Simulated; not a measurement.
Pulling on the S1–H2 bond in H2S (SMILES S) (multiplicity 1 held, fragments rigid). Energies count from the point at 1.343 Å.
Geometry at that point (charge 0, multiplicity 1):
```xyz
3

S     -0.00037     0.10311     0.00000
H     -0.96731    -0.82833     0.00000
H      0.97319    -0.82142     0.00000
```

U- levels take the lowest unrestricted solution at each point, which mixes spins at long bonds. Active spaces are followed from a long bond inwards. Levels need not reach the same state.

Correlated levels freeze the cores.

Programs: an electronic-structure code (Gaussian basis) for Hartree–Fock, density functionals and correlated methods. Each number belongs to the level named beside it.

Question: Predict the energy at R = 4.296 Å from FIC-MRCISD+Q on CASSCF(4,3)/cc-pV(T+d)Z.

Answer: 93.2 kcal/mol

Question: What is the computed energy at R = 4.296 Å (CASSCF(4,3)/cc-pV(T+d)Z)?

Answer: 82.0 kcal/mol

Question: Give the energy at R = 4.296 Å at the level U-HF/cc-pV(T+d)Z.

Answer: 68.4 kcal/mol

Doubts at one or more of the structures used: a spin-contaminated determinant (U-HF/cc-pV(T+d)Z); active orbitals that take no part (CASSCF(4,3)/cc-pV(T+d)Z, FIC-MRCISD+Q on CASSCF(4,3)/cc-pV(T+d)Z).

The program is a quantum-chemistry and plane-wave code.
